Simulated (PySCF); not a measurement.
A molecule has these computed properties:

```
Quantity                                                                                               Value
------------------------------------------------------------------------------------------------  ----------
orbital gap (r2SCAN/def2-TZVPD, PySCF; gas phase, geometry PBE0-D3(BJ)/def2-TZVPD)                   4.14 eV
highest occupied level (r2SCAN/def2-TZVPD, PySCF; gas phase, geometry PBE0-D3(BJ)/def2-TZVPD)       -4.51 eV
highest occupied level (ωB97X/def2-TZVPD, PySCF; gas phase, geometry PBE0-D3(BJ)/def2-TZVPD)        -7.84 eV
mean static polarisability (ωB97X/def2-TZVPD, PySCF; gas phase, geometry PBE0-D3(BJ)/def2-TZVPD)  26.5 bohr³
orbital gap (ωB97X/def2-TZVPD, PySCF; gas phase, geometry PBE0-D3(BJ)/def2-TZVPD)                    8.04 eV
highest occupied level (PBE/def2-TZVPD, PySCF; gas phase, geometry PBE0-D3(BJ)/def2-TZVPD)          -4.37 eV
dipole moment (ωB97X/def2-TZVPD, PySCF; gas phase, geometry PBE0-D3(BJ)/def2-TZVPD)                   5.88 D
dipole moment (r2SCAN/def2-TZVPD, PySCF; gas phase, geometry PBE0-D3(BJ)/def2-TZVPD)                  5.81 D
orbital gap (PBE/def2-TZVPD, PySCF; gas phase, geometry PBE0-D3(BJ)/def2-TZVPD)                      2.79 eV
```

Q: To which candidate do these values belong?
A. HLi (SMILES [LiH])
B. FLi (SMILES [Li][F])
C. ClLi (SMILES [Li][Cl])
D. Li2 (SMILES [Li][Li])

A: A, HLi (SMILES [LiH]). The others differ: Li2 (SMILES [Li][Li]) has orbital gap 1.44 eV (PBE/def2-TZVPD, PySCF; gas phase, geometry B3LYP-D3(BJ)/def2-TZVPD) and highest occupied level -3.23 eV (PBE/def2-TZVPD, PySCF; gas phase, geometry B3LYP-D3(BJ)/def2-TZVPD); FLi (SMILES [Li][F]) has orbital gap 4.57 eV (PBE/def2-TZVPD, PySCF) and highest occupied level -6.36 eV (r2SCAN/def2-TZVPD, PySCF); ClLi (SMILES [Li][Cl]) has orbital gap 4.02 eV (PBE/def2-TZVPD, PySCF) and highest occupied level -5.86 eV (PBE/def2-TZVPD, PySCF).
